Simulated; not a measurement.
The input, for the program:

```yaml
crystal:
  periodic: [false, false, false]
  atoms:
    - {symbol: Na, position_ang: [0.000000, 0.000000, -2.652400]}
    - {symbol: Mg, position_ang: [0.000000, 0.000000, 0.363700]}
    - {symbol: H, position_ang: [0.000000, 0.000000, 2.288700]}
basis:
  gaussian: {orbitals: 6-31G, point_charges: [{charge: -1.00, position_ang: [4.080, -0.469, -0.913]}]}
magnetization: {spin_polarized: true, initial_magnetization: 0}
hamiltonian: {xc: hf, pseudopotentials: {relativity: scalar}}
output: {orbitals: {seedname: orbitals}}
```

```sh
$ dft run in.yaml --threads 1 --pin off --events-out ev --progress --plain --max-ram 2393MiB
```

Q: Roughly how long does this take on 1 thread of Arm Neoverse V1, shared host, and how much host memory?

A: 0.42 s wall and 0.06 GiB.

```
296 factors; integrals over basis functions are off by at most 1.1e-4 eV
mean field evaluation 1: about -9862.6867 eV, gradient 5.3e0 eV
mean field evaluation 2: about -9862.7196 eV, gradient 5.3e0 eV
mean field evaluation 4: about -9863.3732 eV, gradient 3.7e-1 eV
mean field evaluation 8: about -9863.3778 eV, gradient 5.8e-5 eV
mean field evaluation 16: about -9863.3960 eV, gradient 4.6e-2 eV
mean field evaluation 32: about -9861.6502 eV, gradient 4.1e0 eV
mean field evaluation 64: about -9863.3928 eV, gradient 6.8e-2 eV
mean field evaluation 96: about -9858.2149 eV, gradient 7.7e0 eV
mean field evaluation 128: about -9862.6867 eV, gradient 5.3e0 eV
mean field -9863.39607371 eV, -362.4731200590 hartree, gradient 2.4e-5 eV, S^2 0.244824; 3 other end points of the search recorded, 0 dependent functions left out
reference -9863.39607371 eV, -362.4731200590 hartree; 12, 12 occupied and 16, 16 virtual orbitals, 296 factors
Total energy: -9863.39607371 eV, -362.4731200590 hartree
Relativity: scalar
```
